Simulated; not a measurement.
Cartesian coordinates in Å:
```
F 0.9208 -0.3461 1.6415
C 0.2265 0.3620 0.7029
C -0.7994 -0.3633 -0.0831
C 0.5015 0.0644 -0.7227
H 0.0508 1.3812 1.0270
H -0.9121 -1.4186 0.1309
H -1.7141 0.1540 -0.3438
H 1.2258 -0.7157 -0.9201
H 0.5002 0.8820 -1.4324
```

Charge 0, multiplicity 1.

Question: List the r2SCAN/def2-TZVPP orbital energies in eV (the Gaussian-basis code of the program). (Best estimate.)

Answer: The calculation gave: Occupied: -665.95, -275.25, -273.30, -273.30, -31.55, -22.72, -15.90, -15.77, -13.56, -12.86, -10.95, -10.83, -9.70, -9.39, -7.47, -6.99. Lowest empty: 1.39, 1.82, 2.39, 2.74, 3.15, 3.53, 4.75, 4.90.
